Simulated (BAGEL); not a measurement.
# [NH4]+ (SMILES [NH4+]) at FCI/STO-3G (density fitting with cc-pvqz-jkfit)

What is the vertical ionisation energy of [NH4]+ at FCI/STO-3G (density fitting with cc-pvqz-jkfit)? 

The results are computed with BAGEL 1.2.2.

1 further run of the same task is left out (set aside as unsound or not needed). Runs told in other sessions of the task aren't counted.

## 1. The molecule

[NH4]+ has 5 atoms, charge +1, and is taken as a singlet. As SMILES, `[NH4+]`. Geometry: relaxed at PBE0-D4/def2-TZVP.

Bond lengths: N1–H2 1.024 Å, N1–H3 1.024 Å, N1–H4 1.024 Å, N1–H5 1.024 Å. Angles: H2–N1–H3 109.5°, H2–N1–H4 109.5°, H2–N1–H5 109.5°, H3–N1–H4 109.5°, H3–N1–H5 109.5°, H4–N1–H5 109.5°.

## 2. The energy at FCI/STO-3G (density fitting with cc-pvqz-jkfit)

Contents of fci.json:

```json
{ "bagel": [

{
  "title": "molecule",
  "basis": "sto-3g",
  "df_basis": "cc-pvqz-jkfit",
  "angstrom": true,
  "geometry": [
    { "atom": "N", "xyz": [    0.000010,    0.000010,    0.000000 ] },
    { "atom": "H", "xyz": [    0.453330,   -0.447860,    0.801010 ] },
    { "atom": "H", "xyz": [   -0.972430,    0.216180,    0.235210 ] },
    { "atom": "H", "xyz": [    0.023940,   -0.633460,   -0.803650 ] },
    { "atom": "H", "xyz": [    0.495160,    0.865130,   -0.232580 ] }
  ]
},
{ "title": "hf", "charge": 1 },
{ "title": "fci", "nstate": 1, "charge": 1, "ncore": 1 }

]}
```

On the command line:

```sh
$ BAGEL_NUM_THREADS=1 BAGEL fci.json > fci.out
```

What it wrote:

```text
* using 1 threads per process

  ===============================================================
  ===============================================================

  *** Geometry ***

  { "atom" : "N", "xyz" : [      0.000019,      0.000019,      0.000000 ] },
  { "atom" : "H", "xyz" : [      0.856670,     -0.846333,      1.513690 ] },
  { "atom" : "H", "xyz" : [     -1.837626,      0.408521,      0.444482 ] },
  { "atom" : "H", "xyz" : [      0.045240,     -1.197066,     -1.518678 ] },
  { "atom" : "H", "xyz" : [      0.935717,      1.634859,     -0.439513 ] },

  Number of auxiliary basis functions:      310

  Since a DF basis is specified, we compute 2- and 3-index integrals:
    o Being stored without compression. Storage requirement is 0.000 GB

  Number of basis functions:        9
  Number of electrons      :       11

    * METHOD: MOLECULE                             0.05

  *** RHF ***

  === Nuclear Repulsion ===
    16.3752700781

      * DIIS with orbital gradients will be used.

  === RHF iteration (sto-3g) ===
      0        -55.84873984          0.02952056           0.00
      1        -55.86611844          0.00746424           0.00
      2        -55.86726627          0.00031404           0.00
      3        -55.86726903          0.00004648           0.00
      4        -55.86726908          0.00000016           0.00
      5        -55.86726908          0.00000000           0.00
    * SCF iteration converged.

    * Permanent dipole moment:
           (    0.000017,     0.000022,     0.000005) a.u.

    * METHOD: HF                                   0.02

  ---------------------------
        FCI calculation
  ---------------------------

  Performs exactly the same way as Knowles & Handy 1984 CPL

  o alpha-beta strings
      length:           140
  o size of the space
      determinant space:  4900
      spin-adapted space: 1764

  o single displacement lists (alpha)
      length:          1400
  o single displacement lists (beta)
      length:          1400

     guess   0:   closed 1111....             open ........

  === FCI iteration ===

      0  0       -55.86726908     5.91e-03      0.00
      1  0       -55.94211163     1.85e-03      0.00
      2  0       -55.94739279     5.36e-04      0.00
      3  0       -55.94776341     1.32e-04      0.00
      4  0       -55.94778830     2.65e-05      0.00
      5  0       -55.94778931     6.36e-06      0.00
      6  0       -55.94778935     9.11e-07      0.00
      7  0       -55.94778935     1.80e-07      0.00
      8  0       -55.94778935     3.25e-08      0.00
      9  0       -55.94778935     6.83e-09      0.00
     10  0       -55.94778935     1.11e-09      0.00
     11  0       -55.94778935     2.15e-10      0.00
     12  0 *     -55.94778935     3.55e-11      0.00

     * ci vector, state   0, <S^2> = -0.0000
       2222....     0.9801241406
       22.2..2.    -0.0673839193
       222..2..    -0.0651667502
       2.22...2    -0.0539910825

    * METHOD: FCI                                  0.03

  ===============================================================
```

It took 0.24 s on 1 thread of Arm Neoverse V1, shared host.

## 3. Doublet [NH4]2+

Contents of input.json:

```json
{ "bagel" : [

{
  "title" : "molecule",
  "basis" : "sto-3g",
  "df_basis" : "cc-pvqz-jkfit",
  "angstrom" : true,
  "geometry" : [
    { "atom" : "N", "xyz" : [    0.000010,    0.000010,    0.000000 ] },
    { "atom" : "H", "xyz" : [    0.453330,   -0.447860,    0.801010 ] },
    { "atom" : "H", "xyz" : [   -0.972430,    0.216180,    0.235210 ] },
    { "atom" : "H", "xyz" : [    0.023940,   -0.633460,   -0.803650 ] },
    { "atom" : "H", "xyz" : [    0.495160,    0.865130,   -0.232580 ] }
  ]
},
{ "title" : "hf", "charge" : 3 },
{ "title" : "fci", "nstate" : 1, "charge" : 2, "ncore" : 1, "nspin" : 1 }

]}
```

On the command line:

```sh
$ BAGEL_NUM_THREADS=1 BAGEL input.json > input.out
```

What it wrote:

```text
* using 1 threads per process

  ===============================================================
  ===============================================================

  *** Geometry ***

  { "atom" : "N", "xyz" : [      0.000019,      0.000019,      0.000000 ] },
  { "atom" : "H", "xyz" : [      0.856670,     -0.846333,      1.513690 ] },
  { "atom" : "H", "xyz" : [     -1.837626,      0.408521,      0.444482 ] },
  { "atom" : "H", "xyz" : [      0.045240,     -1.197066,     -1.518678 ] },
  { "atom" : "H", "xyz" : [      0.935717,      1.634859,     -0.439513 ] },

  Number of auxiliary basis functions:      310

  Since a DF basis is specified, we compute 2- and 3-index integrals:
    o Being stored without compression. Storage requirement is 0.000 GB

  Number of basis functions:        9
  Number of electrons      :       11

    * METHOD: MOLECULE                             0.05

[... 13 lines left out ...]
    * SCF iteration converged.
[... 1 line left out ...]
    * Permanent dipole moment:
[... 51 lines left out ...]
     * ci vector, state   0, <S^2> = 0.7500
       222a....     0.9634442095
       22aa..b.     0.1038036631
       22ba..a.    -0.0829739243
       2a2a...b     0.0747164158
       22a2....     0.0689728452
       2b2a...a    -0.0661505998
       2b2aa...     0.0601781192
       b22aa...    -0.0554686108
       2a22....    -0.0534198930
       22.a..2.     0.0526961521

    * METHOD: FCI                                  0.07

  ===============================================================
```

It took 0.3 s on 1 thread of Arm Neoverse V1, shared host.

## 4. Results

Level: FCI/STO-3G (density fitting with cc-pvqz-jkfit), 1 core orbital frozen.

| quantity | value |
| --- | --- |
| singlet [NH4]+: total energy | -55.94779 Eh |
| doublet [NH4]2+: total energy | -54.96169 Eh |
| vertical ionisation energy (to the doublet dication) | 26.833 eV |

In words: The vertical ionisation energy comes to 26.83 eV (619 kcal/mol). In a minimal basis such a difference can be off by several eV, whatever the method.
